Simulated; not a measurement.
Saddle point of C₂H₅ClF (charge -1), singlet ([C₂H₅Cl ([CH3][CH2][Cl]) + F]⁻ → [C₂H₄ ([CH2][CH2]) + Cl + HF]⁻; bonds formed: H4–F5; bonds broken: Cl1–C2, C3–H4), PBE0-D4/def2-TZVPD structure:

Cl1  (2.457, -0.554, -0.836)
C2  (0.520, 0.017, -0.642)
C3  (-0.086, -0.159, 0.645)
H4  (-1.350, 0.300, 0.475)
F5  (-2.477, 0.699, 0.364)
H6  (0.113, -0.599, -1.439)
H7  (0.645, 1.047, -0.963)
H8  (-0.179, -1.201, 0.958)
H9  (0.356, 0.450, 1.436)
(Å)

Energies are electronic, without zero-point energy. Barriers and step energies count from the start structure reached by relaxing down the imaginary mode; all methods use the PBE0-D4 structures, on which another method's saddle can fall below an end. Program: an electronic-structure code. Basis: def2-TZVPPD, with def2-QZVPPD for the basis limit. Cores are frozen in the correlated methods. B3LYP uses VWN-RPA correlation. Extrapolation: Hartree–Fock as exp(−7.88 √X), correlation as X^−2.97.

| method | barrier (eV) | step energy (eV) |
| --- | --- | --- |
| SPW92 | -0.105 | -0.148 |
| PBE-D4 | -0.019 | -0.351 |
| BLYP-D4 | 0.005 | -0.516 |
| r2SCAN-D4 | 0.008 | -0.462 |
| B97M-V | ? | -0.557 |
| PBE0-D4 | 0.103 | -0.433 |
| B3LYP-D4 | 0.105 | -0.562 |
| r2SCAN0-D4 | 0.113 | -0.518 |
| BHLYP-D4 | 0.257 | -0.646 |
| CAM-B3LYP-D4 | 0.209 | -0.504 |
| wB97X-V | ? | -0.428 |
| wB97M-V | 0.224 | -0.557 |
| B2PLYP | 0.178 | -0.560 |
| PBE-QIDH | 0.220 | -0.467 |
| RPA on PBE | 0.209 | -0.488 |
| HF | 0.469 | -1.031 |
| MP2 | ? | -0.507 |
| CCSD | 0.316 | -0.640 |
| CCSD(T) | 0.250 | -0.589 |

Problem. Fill in the withheld barriers. (Judge from chemistry; the value comes from the calculation.)

Solution. The calculation gives: B97M-V 0.135; wB97X-V 0.277; MP2 0.250 eV. Each is the energy of the saddle less that of the start structure, by the same method.

For comparison, the barrier by CCSD(T) at an estimated basis limit (MP2 extrapolated from triple and quadruple zeta, plus CCSD(T) − MP2 in triple zeta) is 0.249 eV.

The T1 diagnostic stays at or below 0.016.

Labels in which every atom is bracketed show which atoms are joined, not bond orders.

For scale, one of the runs: CCSD(T)/def2-TZVPPD, 250 basis functions, launched by `dft run in.yaml --threads 4 --pin off --events-out ev --progress --plain --max-ram 9574MiB`. Time: 92 s of wall clock on 4 CPU threads of a Oxide Virtual Turin-like; the host was shared. Peak host memory: 5.4 GiB.
